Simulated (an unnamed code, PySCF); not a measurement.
Gas-phase enthalpy of formation at 298 K, by the atomisation route, of CC(C)C=O (SMILES; C4H8O). Structures are relaxed separately at B3LYP-D3(BJ)/def2-TZVP in the unnamed code, one conformer each, not searched for the lowest. Correlated levels leave the core frozen unless marked. Open shells are spin-unrestricted. Spin-orbit coupling is left out. No relativistic terms. Basis-set limits of correlation are two-point, X^-3; Hartree-Fock from the larger set. The bracket is a focal-point correction in the basis named. Thermal terms are rigid-rotor harmonic-oscillator values from B3LYP-D3(BJ) frequencies (PySCF) at 298.15 K and 1 atm. 1 Eh = 627.5095 kcal/mol.

| species | count | E, RI-MP2/CBS(cc-pVTZ,cc-pVQZ)+[CCSD(T)-MP2]/cc-pVTZ (unnamed code) (Eh) | E, PBE/def2-TZVPD (unnamed code) (Eh) | measured ΔHf at 0 K (kcal/mol) | H(298) - H(0) of the element (kcal/mol) |
|---|---|---|---|---|---|
| CC(C)C=O | 1 | -232.18815 | -232.24795 | - | - |
| C atom | 4 | -37.79136 | -37.79605 | 169.98 | 0.25 |
| H atom | 8 | -0.49995 | -0.49962 | 51.63 | 1.01 |
| O atom | 1 | -75.00444 | -75.01069 | 58.99 | 1.04 |

Molecule: zero-point energy 70.47, H(298) - H(0) 4.54 kcal/mol. The route leaves out scalar relativity and anharmonic zero-point terms, the atoms' spin-orbit terms, and in the frozen-core level the core correlation. Atomic data: G2/97 table in ASE.

Work out De, D0 and ΔHf at 0 and 298 K at both levels, and their errors against the measured value.


The atoms' values sum to 1151.95 (0 K) and 10.12 (thermal), in kcal/mol.
- RI-MP2/CBS(cc-pVTZ,cc-pVQZ)+[CCSD(T)-MP2]/cc-pVTZ: De = 1266.73; D0 = 1266.73 - 70.47 = 1196.26; ΔHf(0 K) = 1151.95 - 1196.26 = -44.31; ΔHf(298 K) = -44.31 + 4.54 - 10.12 = -49.89; error +1.7.
- PBE/def2-TZVPD: De = 1290.22; D0 = 1290.22 - 70.47 = 1219.75; ΔHf(0 K) = 1151.95 - 1219.75 = -67.80; ΔHf(298 K) = -67.80 + 4.54 - 10.12 = -73.38; error -21.8.
Measured: -51.6 kcal/mol (CRC Handbook, as tabulated in the package chemicals). This is an older compilation, not checked against later work.
